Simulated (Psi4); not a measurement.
**H2CO (formaldehyde): HF/6-31G(d) (spherical functions, ints tolerance 1e-08, sweep point 4)**

Aim: the vertical electron affinity of H2CO (formaldehyde) at HF/6-31G* (spherical functions, ints tolerance 1e-08, sweep point 4), from 2 runs. 

The calculation is run with Psi4 1.11.

4 further runs of the same task are left out: 4 set aside as unsound or not needed.

**1. The structure to begin with**

H2CO has 4 atoms, charge 0, and is taken as a singlet. As SMILES, `C=O`. The coordinates come from a PBE0-D4/def2-TZVP relaxation.

Bond lengths: C1–O2 1.195 Å, C1–H3 1.109 Å, C1–H4 1.109 Å. Angles: O2–C1–H3 122.0°, O2–C1–H4 122.0°, H3–C1–H4 116.0°.

**2. A single-point energy at HF/6-31G(d) (spherical functions, ints tolerance 1e-08, sweep point 4)**

input.in reads:

```
memory 1600 mb

molecule {
  C     -0.002800    -0.002200    -0.003300
  O      0.692000     0.544400     0.801300
  H     -0.544800     0.559700    -0.790500
  H     -0.144300    -1.101900    -0.007500
  symmetry c1
}

set reference rhf
set puream true
set scf_type direct
set ints_tolerance 1e-08
set maxiter 60

e_tot, wfn = energy('hf/6-31G*', return_wfn=True)
```

Run with:

```
$ psi4 -i input.in -o input.out -n 1
```

input.out:

```text
[...]
  Running in c1 symmetry.
[...]
  Nuclear repulsion =   31.458073186441517
[...]
  Multiplicity = 1
[...]
  Nalpha       = 8
  Nbeta        = 8
[...]
    Number of basis functions: 32
[...]
   @DF-RHF iter   1:  -113.80054167436293   -6.38767e-01   1.19809e-02 DIIS/ADIIS
[...]
   @RHF iter  12:  -113.86502618188983   -1.64187e-09   6.99908e-07 DIIS
[...]
    Orbital Energies [Eh]
    ---------------------
    Doubly Occupied:
       1A    -20.582150     2A    -11.339805     3A     -1.410486
       4A     -0.864553     5A     -0.691220     6A     -0.649476
       7A     -0.535980     8A     -0.435639
[...]
  @RHF Final Energy:  -113.86502618188983
   => Energetics <=
    Nuclear Repulsion Energy =             31.4580731864415171
    One-Electron Energy =                -217.6275681967657079
    Two-Electron Energy =                  72.3044688284343664
    Total Energy =                       -113.8650261818898315
[...]
 Multipole Moments:
 ------------------------------------------------------------------------------------
     Multipole            Electronic (a.u.)      Nuclear  (a.u.)        Total (a.u.)
 ------------------------------------------------------------------------------------
 L = 1.  Multiply by 2.5417464519 to convert [e a0] to [Debye]
 Dipole X            :          0.6723973           -1.2903665           -0.6179693
 Dipole Y            :          0.5291050           -1.0152113           -0.4861064
 Dipole Z            :          0.7785613           -1.4941846           -0.7156233
 Magnitude           :                                                    1.0631567
[...]
```

It took 2.4 s on 1 thread of Intel Xeon Platinum 8488C (Sapphire Rapids), shared host; peak memory 0.19 GiB.

**3. The doublet anion, same level**

calc.dat reads:

```
memory 1600 mb

molecule {
  -1 2
  C     -0.002800    -0.002200    -0.003300
  O      0.692000     0.544400     0.801300
  H     -0.544800     0.559700    -0.790500
  H     -0.144300    -1.101900    -0.007500
  units angstrom
  symmetry c1
}

set {
  basis          6-31G*
  reference      uhf
  puream         true
  scf_type       direct
  ints_tolerance 1e-08
  maxiter        100
}

E, wfn = energy("scf", return_wfn=True)
print_variables()
```

Run with:

```
$ psi4 calc.dat calc.out -n 1
```

calc.out:

```text
[...]
  Running in c1 symmetry.
[...]
  Nuclear repulsion =   31.458073186441517
[...]
  Multiplicity = 2
[...]
  Nalpha       = 9
  Nbeta        = 8
[...]
    Number of basis functions: 32
[...]
   @DF-UHF iter   1:  -113.65140009011421   -4.89625e-01   1.54284e-02 DIIS/ADIIS
[...]
   @UHF iter  15:  -113.76593210282147   -1.30863e-09   3.11673e-07 DIIS
[...]
   @S^2 Observed:                7.631898714E-01
[...]
    Orbital Energies [Eh]
    ---------------------
    Alpha Occupied:
       1A    -20.197581     2A    -10.952374     3A     -1.065131
       4A     -0.554809     5A     -0.346866     6A     -0.305421
       7A     -0.294198     8A     -0.095559     9A      0.051245
    Alpha Virtual:
      10A      0.503115    11A      0.611513    12A      0.663454
      13A      1.012401    14A      1.139279    15A      1.147123
      16A      1.317250    17A      1.406169    18A      1.428655
      19A      1.483732    20A      1.542343    21A      1.648840
      22A      2.117329    23A      2.129672    24A      2.134740
      25A      2.309828    26A      2.520182    27A      2.571194
[...]
  @UHF Final Energy:  -113.76593210282147
   => Energetics <=
    Nuclear Repulsion Energy =             31.4580731864415171
    One-Electron Energy =                -223.2272639719907374
    Two-Electron Energy =                  78.0032586827277612
    Total Energy =                       -113.7659321028214663
  UHF NO Occupations:
  HONO-2 :    7  A 1.9973745
  HONO-1 :    8  A 1.9973314
[...]
 Multipole Moments:
 ------------------------------------------------------------------------------------
     Multipole            Electronic (a.u.)      Nuclear  (a.u.)        Total (a.u.)
 ------------------------------------------------------------------------------------
 L = 1.  Multiply by 2.5417464519 to convert [e a0] to [Debye]
 Dipole X            :          1.1732793           -1.2903665           -0.1170872
 Dipole Y            :          0.9232276           -1.0152113           -0.0919837
 Dipole Z            :          1.3585982           -1.4941846           -0.1355865
 Magnitude           :                                                    0.2013805
[...]
```

It took 2.6 s on 1 thread of Intel Xeon Platinum 8488C (Sapphire Rapids), shared host; peak memory 0.19 GiB.

**4. Results**

Level: HF/6-31G* (spherical functions, ints tolerance 1e-08, sweep point 4).

```
                                         quantity          value
                       singlet H2CO: total energy  -113.86503 Eh
                      singlet H2CO: dipole moment         2.70 D
                        singlet H2CO: HOMO energy      -11.85 eV
                        singlet H2CO: LUMO energy        3.87 eV
                      singlet H2CO: HOMO–LUMO gap       15.72 eV
                      doublet anion: total energy  -113.76593 Eh
doublet anion: HOMO energy (highest over α and β)        1.39 eV
 doublet anion: LUMO energy (lowest over α and β)       13.69 eV
                              doublet anion: ⟨S²⟩          0.763
vertical electron affinity (to the doublet anion)      -2.696 eV
```

The anion lies 2.70 eV (260 kJ/mol) above the neutral: the electron isn't bound at this level, and such a value depends on the basis. Without diffuse functions anions come out too high. Hartree–Fock misses the correlation that binds many anions. The HOMO (doublet anion) lies at positive energy, 1.39 eV: the electron is unbound at this level or held by a compact basis; values depend on the basis.
